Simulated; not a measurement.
Input file for the program: U-PBE/cc-pVTZ on C2H6 (SMILES CC), a point of a bond scan (R = 1.310 Å).

Input:
```yaml
crystal:
  periodic: [false, false, false]
  atoms:
    - {symbol: C, position_ang: [-0.75865626, 0.08123672, -0.01306026]}
    - {symbol: C, position_ang: [0.75865626, -0.08123672, 0.01306026]}
    - {symbol: H, position_ang: [-1.31071144, -0.73741908, -0.87431839]}
    - {symbol: H, position_ang: [-1.04441455, 1.09685832, -0.29417772]}
    - {symbol: H, position_ang: [-1.19697452, -0.12537619, 0.96538764]}
    - {symbol: H, position_ang: [1.04441455, -1.09685832, 0.29417772]}
    - {symbol: H, position_ang: [1.21870224, 0.60097645, 0.73077537]}
    - {symbol: H, position_ang: [1.19697452, 0.12537619, -0.96538764]}
basis:
  gaussian:
    orbitals: cc-pVTZ
hamiltonian:
  xc: {name: PBE}
magnetization: {spin_polarized: true, initial_magnetization: 0}
```

Program output:

```
WARN dft: RAYON_NUM_THREADS=1 ignored (pool sized by the plan → 1); use --threads N
Functional definition: PBE
integrals: 0.03 GiB planned
688 factors; their error is unknown
mean field: 0.48 GiB planned
mean field evaluation 1: about -2158.8181 eV, gradient 4.6e1 eV
mean field evaluation 2: about -2141.0310 eV, gradient 7.0e1 eV
mean field evaluation 4: about -2169.1042 eV, gradient 2.2e0 eV
mean field evaluation 8: about -2169.1082 eV, gradient 4.0e-2 eV
mean field evaluation 16: about -2169.1082 eV, gradient 9.1e-6 eV
mean field -2169.10819662 eV, -79.7132559515 hartree, gradient 9.1e-6 eV, S^2 0.000000; 0 other end points of the search recorded, 0 dependent functions left out
reference -2169.10823042 eV, -79.7132571934 hartree; 9, 9 occupied and 135, 135 virtual orbitals, 688 factors
Total energy: -2169.10823042 eV, -79.7132571934 hartree
```

Self-consistency was reached.

Cost: about 3 core-seconds (a rough figure).
